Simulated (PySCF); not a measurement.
Heteronuclear NMR

Geometry (Å), atoms numbered from 1 in this order:
```xyz
16

C     2.3480   -0.2101    0.1884
C     1.5221    0.4107    1.0270
O     0.2066    0.6500    0.9048
C    -0.4606    0.2029   -0.2755
C    -1.6964    1.0605   -0.4153
C    -0.7884   -1.2734   -0.1716
H     2.0409   -0.6457   -0.7520
H     3.3918   -0.2866    0.4584
H     1.8841    0.8188    1.9653
H     0.2030    0.3815   -1.1303
H    -2.3520    0.9234    0.4476
H    -1.4285    2.1160   -0.4815
H    -2.2484    0.7836   -1.3155
H    -1.2758   -1.6179   -1.0864
H     0.1097   -1.8714   -0.0144
H    -1.4677   -1.4453    0.6665
```

Computed data (PySCF): B97-2/pcSseg-2 with gauge-including orbitals, coordinates at the PBE0-D3(BJ)/def2-TZVP level. Rapidly exchanging positions averaged, isolated molecule, a single conformation, non-relativistic.

Q: Where does ¹⁷O resonate?

A: 
```tsv
atoms	environment	σ (ppm)	δ (ppm)
O3	ether oxygen	164.9	117.9
```

Shieldings were converted by a linear fit to measured shifts: ¹⁷O (scatter 12.2 ppm rms vs liquid water, solution or neat liquid). A few per cent of atoms miss by over 2 rms, more outside the fitted compound classes.

On a 500 MHz spectrometer ¹⁷O resonates near 67.8 MHz, so 1 ppm is 67.8 Hz.

The B97-2/pcSseg-2 NMR shielding run behind this (16 atoms in its input) took 56 s (wall time) on one thread of Arm Neoverse V1, with a peak memory of 1.5 GiB. The host was shared, so the time is rough.
